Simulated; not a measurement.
S2, multiplicity 3 (the spin of the measured ground state), most abundant isotopes (31.9721 and 31.9721 u). Constants from fifth-degree fits in 1/R to seven points on the lowest solution found; no spin–orbit coupling, no relativity up to Kr; ω_e x_e and α_e move by some per cent with the fit.

Frozen-core correlation.

Run with an electronic-structure code (Gaussian orbitals). Each number belongs to the level named beside it.

Total energies (hartree; each atom in its lowest state at that level) and vibrational constants (cm⁻¹):

```tsv
level	E(S2) at r_e	E(S)	ω_e	ω_e x_e
PBE/def2-TZVPP	-796.060311	-397.938368	702	2.6
B3LYP/def2-TZVPP	-796.429094	-398.132399	715	2.5
wB97M-V/def2-TZVPP	-796.349069	-398.090714	763	2.3
CCSD(T)/def2-QZVPP	-795.496444	-397.668694	728	2.7
```

### Question
Work out D_e and D₀ in eV.

### Answer

D_e = E(S) + E(S) − E(molecule), times 27.2114 eV; D₀ = D_e − (ω_e/2 − ω_e x_e/4)/8065.54.
- PBE/def2-TZVPP: D_e = 4.995, zero point 0.043, D₀ = 4.952 eV, 0.58 eV from the measured value
- B3LYP/def2-TZVPP: D_e = 4.471, zero point 0.044, D₀ = 4.426 eV, 0.06 eV from the measured value
- wB97M-V/def2-TZVPP: D_e = 4.562, zero point 0.047, D₀ = 4.514 eV, 0.15 eV from the measured value
- CCSD(T)/def2-QZVPP: D_e = 4.328, zero point 0.045, D₀ = 4.283 eV, -0.09 eV from the measured value
Measured D₀ = 4.369 eV [from 0 K enthalpies of formation in NIST CCCBDB]; it holds the spin–orbit terms that these runs lack.

The program is a first-principles code.
